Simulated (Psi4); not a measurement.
# U-revPBE/6-311+G(d,p) run of SiNH4O (SMILES N[SiH]O)

Aim: the vertical ionisation energy of SiNH4O at U-revPBE/6-311+G**, from 2 runs. 

The results are computed with Psi4 1.11.

2 further runs of the same task are left out: 2 set aside as unsound or not needed. Runs told in other sessions of the task aren't counted.

## Step 1: The system as given

SiNH4O has 7 atoms, charge 0, and is taken as a doublet. As SMILES, `N[SiH]O`. The coordinates come from a PBE0-D4/def2-TZVP relaxation. This is one conformer, not always the lowest.

Bond lengths: N1–Si2 1.723 Å, Si2–O3 1.649 Å, N1–H4 1.008 Å, N1–H5 1.009 Å, Si2–H6 1.500 Å, O3–H7 0.961 Å. Angles: N1–Si2–O3 109.4°, N1–Si2–H6 104.3°, O3–Si2–H6 112.7°, Si2–N1–H4 120.5°, Si2–N1–H5 118.7°, Si2–O3–H7 115.8°, H4–N1–H5 110.8°.

## Step 2: Energy and gradient at U-revPBE/6-311+G(d,p)

Input file run.py:

```python
import psi4

psi4.set_memory(2200000000)
psi4.set_num_threads(1)
psi4.core.set_output_file('output.dat', False)

m = psi4.geometry("""
0 2
N     -1.31317068     1.03613683    -1.08697047
Si     0.55387873     0.30046645     1.47644302
O      3.06683653    -1.27065185     0.51079297
H     -0.67255353     2.20738909    -2.44681739
H     -3.18570030     1.27216363    -0.81806244
H     -1.13213492    -1.25080972     3.14582708
H      2.79849542    -2.42338478    -0.86738429
units au
symmetry c1
no_reorient
no_com
""")

psi4.set_options({
    'reference': 'uks',
    'puream': True,
    'e_convergence': 1e-09,
    'd_convergence': 1e-08,
    'scf_type': 'pk',
    'dft_radial_points': 99,
    'dft_spherical_points': 590,
    'maxiter': 100,
})

result, w = psi4.gradient("revpbe/6-311+G**", return_wfn=True)
psi4.oeprop(w, "WIBERG_LOWDIN_INDICES", "LOWDIN_CHARGES", "DIPOLE")
print('gradient / Eh bohr^-1')
print(result.np.round(6))
print(f'energy = {w.energy():.10f} Eh')
for k, v in sorted(psi4.core.scalar_variables().items()):
    print(f'{k:45s} {v:18.10f}')
```

The run is started by

```
python run.py
```

output.dat:

```text
[...]
  Running in c1 symmetry.
[...]
  Nuclear repulsion =  111.033668838006434
[...]
  Multiplicity = 2
[...]
  Nalpha       = 17
  Nbeta        = 16
[...]
    Number of basis functions: 98
[...]
   @UKS iter   1:  -421.25688294918791    8.04758e-02   1.26632e-02 ADIIS/DIIS
[...]
   @UKS iter  14:  -421.83943764353336   -1.13687e-12   1.40660e-09 DIIS
[...]
   @S^2 Observed:                7.516298052E-01
[...]
    Orbital Energies [Eh]
    ---------------------
    Alpha Occupied:
       1A    -65.428974     2A    -18.758603     3A    -13.989966
       4A     -5.072993     5A     -3.479753     6A     -3.478588
       7A     -3.476803     8A     -0.922991     9A     -0.791338
      10A     -0.507857    11A     -0.460602    12A     -0.436629
      13A     -0.346575    14A     -0.317933    15A     -0.282382
      16A     -0.260094    17A     -0.160815
    Alpha Virtual:
      18A     -0.028800    19A     -0.017095    20A      0.010677
      21A      0.022789    22A      0.044872    23A      0.052916
      24A      0.075866    25A      0.083556    26A      0.104046
[...]
  @UKS Final Energy:  -421.83943764353336
   => Energetics <=
    Nuclear Repulsion Energy =            111.0336688380064345
    One-Electron Energy =                -802.4995273234712840
    Two-Electron Energy =                 307.5090452622822568
    DFT Exchange-Correlation Energy =     -37.8826244203507514
    Empirical Dispersion Energy =           0.0000000000000000
    VV10 Nonlocal Energy =                  0.0000000000000000
    Total Energy =                       -421.8394376435333584
  UHF NO Occupations:
  HONO-2 :   15  A 1.9998661
  HONO-1 :   16  A 1.9994395
[...]
  -Total Gradient:
     Atom            X                  Y                   Z
    ------   -----------------  -----------------  -----------------
       1        0.003686509177     0.002586379973     0.006460313100
       2        0.004842892205    -0.010775237804    -0.018116737613
       3       -0.018603955819     0.005190915701    -0.000267560156
       4       -0.002238005942    -0.005436156001     0.006851159142
       5        0.009133878432    -0.001418386420    -0.000150967142
       6        0.003322292843     0.002672740176    -0.002818666904
       7       -0.000159603045     0.007195471561     0.008042420446
[...]
 Multipole Moments:
 ------------------------------------------------------------------------------------
     Multipole            Electronic (a.u.)      Nuclear  (a.u.)        Total (a.u.)
 ------------------------------------------------------------------------------------
 L = 1.  Multiply by 2.5417464519 to convert [e a0] to [Debye]
 Dipole X            :        -21.5991707           20.9049064           -0.6942643
 Dipole Y            :         -0.9439621            1.0996315            0.1556694
 Dipole Z            :        -16.8185333           16.1613157           -0.6572176
 Magnitude           :                                                    0.9685923
[...]
```

The script printed:

```text
gradient / Eh bohr^-1
[[ 0.003687  0.002586  0.00646 ]
 [ 0.004843 -0.010775 -0.018117]
 [-0.018604  0.005191 -0.000268]
 [-0.002238 -0.005436  0.006851]
 [ 0.009134 -0.001418 -0.000151]
 [ 0.003322  0.002673 -0.002819]
 [-0.00016   0.007195  0.008042]]
energy = -421.8394376435 Eh
CURRENT ENERGY                                   -421.8394376435
CURRENT REFERENCE ENERGY                         -421.8394376435
DD SOLVATION ENERGY                                 0.0000000000
DFT FUNCTIONAL TOTAL ENERGY                      -421.8394376435
DFT TOTAL ENERGY                                 -421.8394376435
DFT VV10 ENERGY                                     0.0000000000
DFT XC ENERGY                                     -37.8826244204
GRID ELECTRONS ALPHA                               17.0000001089
GRID ELECTRONS BETA                                15.9999998714
GRID ELECTRONS TOTAL                               32.9999999803
NUCLEAR REPULSION ENERGY                          111.0336688380
ONE-ELECTRON ENERGY                              -802.4995273235
PCM POLARIZATION ENERGY                             0.0000000000
PE ENERGY                                           0.0000000000
SCF ITERATION ENERGY                             -421.8394376435
SCF ITERATIONS                                     14.0000000000
SCF TOTAL ENERGY                                 -421.8394376435
TWO-ELECTRON ENERGY                               307.5090452623
XC GRID RADIAL POINTS                              99.0000000000
XC GRID SPHERICAL POINTS                          590.0000000000
XC GRID TOTAL POINTS                           393764.0000000000
```

Wall time 24 s (1 thread of Intel Xeon 6975P-C (Granite Rapids), shared host); peak memory 0.85 GiB.

## Step 3: The singlet cation: the energy at revPBE/6-311+G(d,p)

Input file input.inp:

```
memory 2200 MB

molecule system {
  1 1
  N     -0.694900     0.548300    -0.575200
  Si     0.293100     0.159000     0.781300
  O      1.622900    -0.672400     0.270300
  H     -0.355900     1.168100    -1.294800
  H     -1.685800     0.673200    -0.432900
  H     -0.599100    -0.661900     1.664700
  H      1.480900    -1.282400    -0.459000
  symmetry c1
  no_reorient
  no_com
}

set basis 6-311+G**
set reference rks
set puream true
set e_convergence 1e-09
set d_convergence 1e-08
set scf_type pk
set dft_radial_points 99
set dft_spherical_points 590

E, wfn = energy("revpbe", return_wfn=True)
oeprop(wfn, "MULLIKEN_CHARGES", "MAYER_INDICES", "QUADRUPOLE", title="REVPBE")
```

The run is started by

```
psi4 -n 1 input.inp input.out
```

input.out:

```text
[...]
  Running in c1 symmetry.
[...]
  Nuclear repulsion =  111.033668793337768
[...]
  Multiplicity = 1
[...]
  Nalpha       = 16
  Nbeta        = 16
[...]
    Number of basis functions: 98
[...]
   @RKS iter   1:  -421.01326875697868    3.24090e-01   1.21133e-02 DIIS/ADIIS
[...]
   @RKS iter  13:  -421.55837487542738   -6.82121e-13   1.47160e-09 DIIS
[...]
    Orbital Energies [Eh]
    ---------------------
    Doubly Occupied:
       1A    -65.725927     2A    -18.996848     3A    -14.249731
       4A     -5.366560     5A     -3.776127     6A     -3.770128
       7A     -3.768492     8A     -1.156057     9A     -1.035434
      10A     -0.749199    11A     -0.697732    12A     -0.676791
      13A     -0.592554    14A     -0.548469    15A     -0.514310
      16A     -0.498759
[...]
  @RKS Final Energy:  -421.55837487542738
   => Energetics <=
    Nuclear Repulsion Energy =            111.0336687933377675
    One-Electron Energy =                -794.0228145529722497
    Two-Electron Energy =                 298.9995374674173831
    DFT Exchange-Correlation Energy =     -37.5687665832102411
    Empirical Dispersion Energy =           0.0000000000000000
    VV10 Nonlocal Energy =                  0.0000000000000000
    Total Energy =                       -421.5583748754273756
[...]
 Multipole Moments:
 ------------------------------------------------------------------------------------
     Multipole            Electronic (a.u.)      Nuclear  (a.u.)        Total (a.u.)
 ------------------------------------------------------------------------------------
 L = 1.  Multiply by 2.5417464519 to convert [e a0] to [Debye]
 Dipole X            :        -21.2146925           20.9049063           -0.3097862
 Dipole Y            :         -0.4556430            1.0996316            0.6439886
 Dipole Z            :        -15.7107117           16.1613158            0.4506040
 Magnitude           :                                                    0.8448271
 L = 2.  Multiply by 1.3450342976 to convert [e a0^2] to [Debye ang]
 Quadrupole XX       :       -126.3978500          111.3240749          -15.0737751
 Quadrupole XY       :         48.1095319          -49.2725811           -1.1630493
[...]
  Mulliken Charges: (a.u.)
   Center  Symbol    Alpha    Beta     Spin     Total
       1     N     3.79625  3.79625  0.00000 -0.59250
       2    SI     6.53033  6.53033  0.00000  0.93934
       3     O     4.19395  4.19395  0.00000 -0.38790
       4     H     0.33748  0.33748  0.00000  0.32505
       5     H     0.33926  0.33926  0.00000  0.32149
       6     H     0.46902  0.46902  0.00000  0.06196
       7     H     0.33372  0.33372  0.00000  0.33256
   Total alpha = 16.00000, Total beta = 16.00000, Total charge =  1.00000
  Mayer Bond Indices:
[...]
```

Wall time 14 s (1 thread of Intel Xeon 6975P-C (Granite Rapids), shared host); peak memory 0.85 GiB.

## Step 4: Results

At U-revPBE/6-311+G**:

```
                                          quantity          value
                      doublet SiNH4O: total energy  -421.83944 Eh
                     doublet SiNH4O: dipole moment         2.46 D
doublet SiNH4O: HOMO energy (highest over α and β)       -4.38 eV
 doublet SiNH4O: LUMO energy (lowest over α and β)       -2.61 eV
                              doublet SiNH4O: ⟨S²⟩          0.752
          doublet SiNH4O: largest force on an atom     1.112 eV/Å
                      singlet cation: total energy  -421.55837 Eh
                       singlet cation: HOMO energy      -13.57 eV
                       singlet cation: LUMO energy      -10.77 eV
                     singlet cation: HOMO–LUMO gap        2.80 eV
vertical ionisation energy (to the singlet cation)       7.648 eV
```

In words: Removing an electron at fixed nuclei costs 7.65 eV (176 kcal/mol). The largest force (doublet SiNH4O) is 1.11 eV/Å: the shape isn't a stationary point for this species at this level. Only the singlet of the ionised species was computed; a triplet could lie lower. Mulliken charges (singlet cation) run from -0.59 on N1 to +0.94 on Si2; in a basis this large or diffuse they mean little.
